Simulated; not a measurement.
We consider Cs2AgBiBr6 (Fm-3m, No. 225), described by PBE (PAW).

Run with plane-wave cutoff 520 eV, 6×6×6 k mesh, Fermi–Dirac smearing 0.01 eV, no spin polarisation, scalar-relativistic PAW data made under PBE.

Computed at the level's own relaxed cell.

Task: Predict the equilibrium lattice constant a.

Result: 
- equilibrium lattice constant a: 11.481 Å

Spin–orbit coupling is not included; it can shift volumes and moduli of such heavy elements.

It cost about 60 core-seconds (a rough figure) of CPU time.
